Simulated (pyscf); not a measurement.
## 1,1-elimination: F–SiH₂–SiH₃ (SMILES F[SiH2][SiH3]) → F–SiH₃ (SMILES F[SiH3]) + SiH₂ (SMILES [SiH2]) [singlet]

Gas phase, singlet surface, charge 0. Bonds broken: Si1–Si2, Si2–F3. Bonds formed: Si1–F3. Optimised with ωB97X-D3(BJ)/def2-SVP in PySCF. MP2 and CC: frozen core, UHF for open shells. ΔMP2 is the change of the MP2 total energy from the triple- to the quadruple-zeta basis.

Transition state (Å):

```xyz
8

Si     1.3253    -0.4487     0.9439
Si    -0.6989     0.3815    -0.3854
F      1.0538     1.0637    -0.0312
H      1.4740    -1.7182     0.1904
H      2.7085     0.0215     1.2643
H      0.6056    -0.5565     2.2370
H     -1.5038     1.5904     0.0118
H     -0.7017     0.5139    -1.8852
```

One imaginary mode, 257i cm⁻¹; descent along it reached the two sides named, in the forms told below.

| bond | change | reactant side (Å) | saddle | product side |
|---|---|---|---|---|
| Si1–Si2 | breaks | 2.345 | 2.560 | 3.1 |
| Si2–F3 | breaks | 1.635 | 1.914 | 2.130 |
| Si1–F3 | forms | 3.3 | 1.820 | 1.684 |

Electronic energies relative to the reactant's lowest minimum found (kcal/mol):

```json
[
 {"level": "ωB97X-D3(BJ)/def2-TZVP", "barrier": "56.1", "reaction energy": "+61.4", "reverse barrier": "-5.3"},
 {"level": "PBE/def2-TZVP", "barrier": "50.1", "reaction energy": "+57.3", "reverse barrier": "-7.2"},
 {"level": "r²SCAN/def2-TZVP", "barrier": "53.4", "reaction energy": "+60.4", "reverse barrier": "-7.0"},
 {"level": "B3LYP-D3(BJ)/def2-TZVP", "barrier": "53.3", "reaction energy": "+54.6", "reverse barrier": "-1.3"},
 {"level": "PBE0-D3(BJ)/def2-TZVP", "barrier": "53.9", "reaction energy": "+59.9", "reverse barrier": "-6.0"},
 {"level": "M06-2X/def2-TZVP", "barrier": "53.0", "reaction energy": "+53.4", "reverse barrier": "-0.3"},
 {"level": "ωB97M-D3(BJ)/def2-TZVP", "barrier": "51.6", "reaction energy": "+52.3", "reverse barrier": "-0.7"},
 {"level": "HF/def2-TZVP", "barrier": "63.3", "reaction energy": "+48.6", "reverse barrier": "14.7"},
 {"level": "MP2/def2-QZVPP", "barrier": "55.4", "reaction energy": "+56.9", "reverse barrier": "-1.5"},
 {"level": "CCSD/def2-TZVPP", "barrier": "56.2", "reaction energy": "+51.6", "reverse barrier": "4.5"},
 {"level": "CCSD(T)/def2-TZVPP", "barrier": "54.6", "reaction energy": "+52.8", "reverse barrier": "1.8"},
 {"level": "CCSD(T)/def2-TZVPP + ΔMP2(QZVPP)", "barrier": "54.6", "reaction energy": "+53.9", "reverse barrier": "0.7"}
]
```

With CCSD(T)/def2-TZVPP + ΔMP2(QZVPP) energies and thermal terms (ideal gas, 1 atm, RRHO with modes under 100 cm⁻¹ raised to 100, one conformer, R ln 2 for chiral ones without a mode under 150 cm⁻¹), in kcal/mol:

| T (K) | ΔH‡ | ΔG‡ | ΔH | ΔG |
|---|---|---|---|---|
| 298 | 53.4 | 54.1 | +51.4 | +41.7 |
| 600 | 53.0 | 55.0 | +50.7 | +32.1 |
| 900 | 52.5 | 56.1 | +49.7 | +23.1 |
| 1200 | 51.9 | 57.4 | +48.6 | +14.4 |

On the product side the descent ends in an adduct with a F–Si contact, 9.0 kcal/mol under the separated species and 3.8 kcal/mol under the saddle at ωB97X-D3(BJ)/def2-TZVP. At ωB97X-D3(BJ), PBE, r²SCAN, B3LYP-D3(BJ), PBE0-D3(BJ), M06-2X, ωB97M-D3(BJ), MP2 the saddle lies under the separated products, which points to a path from their complex (located at ωB97X-D3(BJ) alone), and parting the products costs more than the saddle. What is counted as broken (F–Si) persists as a longer contact in the product adduct; parting that adduct is a step of its own. This is the saddle that the search found; another between the same sides may lie lower. The CCSD(T) − MP2 part came from the unnamed code, without density fitting, on the same reference.
